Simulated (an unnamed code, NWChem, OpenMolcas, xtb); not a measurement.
## Redistribution: C3H7F + C2H2S → C3H8S + C2HF

Gas-phase species: C3H7F `CC(C)F`, singlet; C2H2S (ethynethiol) `C#CS`, singlet; C3H8S (2-propanethiol) `CC(C)S`, singlet; C2HF (fluoroacetylene) `C#CF`, singlet. The partners trade F for SH; both sit on C, so the bond types are kept.

Shapes, held fixed at every level: PBE0-D4/def2-TZVP. Flexible molecules stand in one conformer, not always the lowest. Programs: unnamed code, NWChem 7.3.0, OpenMolcas 26.06, xtb 6.7.1. A level may come from different programs for different species; with the same settings they agree closely. The zero-point and thermal change to 298 K, harmonic and unscaled (PBE0-D4/def2-TZVP), is +1.2 kJ/mol.

Task: Estimate ΔH(298 K) of this reaction.

Result: The highest level, CCSD(T)/CBS estimate, gives ΔH(298 K) = +82.4 kJ/mol; the levels span +42.1 to +93.0. The column of differences is taken from that level and isn't an error. No measured value is set beside it here. The CBS estimate extrapolates MP2 from def2-TZVPP and def2-QZVPP and adds CCSD(T) − MP2 in the triple-zeta set, cores frozen.

```json
{"level": "GFN0-xTB", "kind": "semi-empirical", "ΔH(298 K) (kJ/mol)": "+42.1", "less CCSD(T)/CBS estimate": "-40.3"}
{"level": "HF/def2-TZVPP", "kind": "Hartree–Fock", "ΔH(298 K) (kJ/mol)": "+93.0", "less CCSD(T)/CBS estimate": "+10.6"}
{"level": "SPW92/def2-TZVPP", "kind": "LDA", "ΔH(298 K) (kJ/mol)": "+74.9", "less CCSD(T)/CBS estimate": "-7.5"}
{"level": "B3LYP/6-31G* (Cartesian functions)", "kind": "global hybrid", "ΔH(298 K) (kJ/mol)": "+75.1", "less CCSD(T)/CBS estimate": "-7.3"}
{"level": "PBE0/def2-SVP", "kind": "global hybrid", "ΔH(298 K) (kJ/mol)": "+70.1", "less CCSD(T)/CBS estimate": "-12.3"}
{"level": "B2PLYP/def2-TZVPP", "kind": "double hybrid", "ΔH(298 K) (kJ/mol)": "+87.7", "less CCSD(T)/CBS estimate": "+5.3"}
{"level": "CCSD/def2-TZVPP", "kind": "coupled cluster or CI", "ΔH(298 K) (kJ/mol)": "+82.4", "less CCSD(T)/CBS estimate": "0.0"}
{"level": "CCSD(T)/CBS estimate", "kind": "coupled cluster or CI", "ΔH(298 K) (kJ/mol)": "+82.4", "less CCSD(T)/CBS estimate": "0.0"}
```

Cost: CCSD(T)/def2-QZVPP single point in the unnamed code (2 runs, 4 to 5 atoms), 16 s to 2.2 min each on 2 threads, plus one NVIDIA H100 GPU for one of the runs. Some hosts and some GPUs were shared with other jobs. The unnamed code was a development build.
